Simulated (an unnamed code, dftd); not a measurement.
Reaction: C3H3N (SMILES N#CC=C) → C3H2N (SMILES C=[C]C#N, doublet) + H (doublet) (the C-H bond breaks)
Each species at its own B3LYP-D3(BJ)/def2-TZVP minimum (unnamed code).

Wanted: bond dissociation energy (0 K, harmonic B3LYP-D3(BJ) zero-point energies), in kcal/mol. UHF or UKS for unpaired electrons; spin-orbit terms are left out. Cores are frozen in correlated methods. Rows without X2C or -DK are non-relativistic. CBS(X,Y): correlation extrapolated as X^-3, Hartree-Fock from the larger set. A bracket is a step between two methods taken in the basis named. The functionals are non-relativistic, so their misses hold any scalar relativity. Double hybrids freeze cores in their MP2 part. 'core' is core correlation in cc-pwCVTZ, 'X2C' scalar relativity in cc-pVTZ-DK, both at CCSD(T). For partners of very few electrons the exact lower level stands in for a higher one. The restricted determinant of C3H3N (C=CC#N, singlet) is unstable towards broken spin symmetry in at least one set run. The UHF reference of C3H2N (C=[C]C#N, doublet) is spin-contaminated (<S^2> up to 0.63 over the pure value in the sets run).

```csv
level,program,bond dissociation energy (kcal/mol),difference against the last row
HF/cc-pVDZ,unnamed code,74.5,-30.8
HF/cc-pVTZ,unnamed code,75.0,-30.3
PBE-D3(BJ)/def2-TZVPD,unnamed code + dftd3,95.3,-10.0
PBE/def2-TZVPD,unnamed code,94.8,-10.5
r2SCANh-D4/def2-TZVPD,unnamed code + dftd4,95.7,-9.6
wB97X-V/def2-TZVPD,unnamed code,103.3,-2.0
B2PLYP-D4/def2-TZVPD,unnamed code + dftd4,102.4,-2.9
"CCSD/CBS(cc-pVTZ,cc-pVQZ)",unnamed code,106.5,1.2
CCSD(T)/cc-pVDZ,unnamed code,102.7,-2.6
"CCSD(T)/CBS(cc-pVTZ,cc-pVQZ)",unnamed code,106.9,1.6
"CCSD(T)/CBS(cc-pVTZ,cc-pVQZ) + core + X2C",unnamed code,107.0,1.7
CCSDT(Q)/cc-pVDZ,unnamed code,101.0,-4.3
"CCSD(T)/CBS(cc-pVTZ,cc-pVQZ) + [CCSDT(Q) - CCSD(T)]/cc-pVDZ + core + X2C",unnamed code,105.3,0.0
```
